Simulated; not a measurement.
## Bulk modulus B0 of 1T (CdI2-type) ZrTe2 at several levels of theory

No measured value is used here.

```json
[
 {"level (code)": "LDA", "value (GPa)": "36.3", "cell (Å³/atom)": "27.65"},
 {"level (code)": "PBE", "value (GPa)": "8.84", "cell (Å³/atom)": "32.10"},
 {"level (code)": "PBEsol", "value (GPa)": "29.7", "cell (Å³/atom)": "28.53"},
 {"level (code)": "PBEsol+SOC", "value (GPa)": "29.9", "cell (Å³/atom)": "28.54"},
 {"level (code)": "r²SCAN", "value (GPa)": "(withheld)", "cell (Å³/atom)": "32.50"}
]
```

Question: Complete the blanks.

Answer: 
- r²SCAN, value (GPa): 15.3

LDA: LDA has no dispersion term either, though it tends to give short spacings of layers, chains or molecules. LDA, PBE, PBEsol, PBEsol+SOC, r²SCAN: the relaxation could not lower the start's symmetry, so the cell can be a saddle point above a distorted one. PBE, PBEsol, PBEsol+SOC, r²SCAN: the cell comes from a level without a dispersion term, which matters for the spacing of layers, chains or molecules. Each level is taken at its own relaxed cell. Cutoffs differ between the levels. The program's density-functional and Hartree–Fock values are scalar-relativistic unless marked +SOC, with PAW data made under PBE.
